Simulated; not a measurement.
Job for the program: R-CCSD(T)/aug-cc-pV(D+d)Z on CH5N (SMILES CN) with ghost functions, monomers drawn apart or pushed together. Files ending in .json are basis or fitting sets from the Basis Set Exchange.

Input:
```yaml
crystal:
  periodic: [false, false, false]
  atoms:
    - {symbol: C, position_ang: [-0.10603693, 0.50417775, 6.03685074]}
    - {symbol: N, position_ang: [0.44351424, -0.76451535, 5.56231283]}
    - {symbol: H, position_ang: [-1.12389628, 0.61567302, 5.66054848]}
    - {symbol: H, position_ang: [0.48054593, 1.32510908, 5.62203401]}
    - {symbol: H, position_ang: [-0.13121091, 0.62047745, 7.12887582]}
    - {symbol: H, position_ang: [-0.09280898, -1.54795652, 5.91411739]}
    - {symbol: H, position_ang: [1.39777169, -0.88827083, 5.87729681]}
basis:
  gaussian:
    orbitals: aug-cc-pV_D+d_Z.json
    ghost_atoms:
      - {symbol: Cl, position_ang: [0.01282134, -0.03239786, 0.03733617]}
      - {symbol: H, position_ang: [-0.19402294, 0.39193643, -1.15764732]}
magnetization: {spin_polarized: false}
correlation: {method: ccsd_t, electrons: outside_noble_gas}
scf: {lower_state_search: off}
```

The log:

```
WARN dft: RAYON_NUM_THREADS=1 ignored (pool sized by the plan → 1); use --threads N
Functional definition: HF
these checks for a lower state are left out or cut short: stability, starts, cluster_reference, orbital_swaps, neighbouring_geometries, increment
integrals: 0.25 GiB planned
1153 factors; integrals over basis functions are off by at most 8.5e-4 eV
mean field: 0.25 GiB planned
mean field evaluation 1: about -2588.9517 eV, gradient 3.2e1 eV
mean field evaluation 2: about -2588.9519 eV, gradient 3.2e1 eV
mean field evaluation 4: about -2591.3369 eV, gradient 2.6e0 eV
mean field evaluation 8: about -2591.3611 eV, gradient 1.5e-1 eV
mean field -2591.36125073 eV, -95.2307694767 hartree, gradient 2.3e-6 eV, S^2 0.000000; 0 other end points of the search recorded, 0 dependent functions left out
2 core orbitals not correlated
reference -2591.36125073 eV, -95.2307694767 hartree; 7, 7 occupied and 123, 123 virtual orbitals, 1153 factors
second order -9.32225615 eV of doubles, -0.00000000 eV of singles
coupled cluster: 0.74 GiB planned
cycle   1  -9.83601778 eV  change   -5.1e-1 eV  update   6.0e-2
cycle   2  -10.08107827 eV  change   -2.5e-1 eV  update   1.8e-2
cycle   3  -10.12223889 eV  change   -4.1e-2 eV  update   6.9e-3
cycle   4  -10.12162489 eV  change    6.1e-4 eV  update   1.8e-3
cycle   5  -10.12173687 eV  change   -1.1e-4 eV  update   6.6e-4
cycle   6  -10.12179972 eV  change   -6.3e-5 eV  update   2.3e-4
cycle   7  -10.12172786 eV  change    7.2e-5 eV  update   8.8e-5
cycle   8  -10.12171489 eV  change    1.3e-5 eV  update   3.5e-5
cycle   9  -10.12171430 eV  change    5.9e-7 eV  update   1.3e-5
perturbative correction -0.28992237 eV, -0.0106544506 hartree
Total energy: -2601.77288740 eV, -95.6133900671 hartree
Checks for a lower state left out: stability, starts, cluster_reference, orbital_swaps, neighbouring_geometries, increment
```

The run converged.

Cost: very roughly 13 core-seconds.
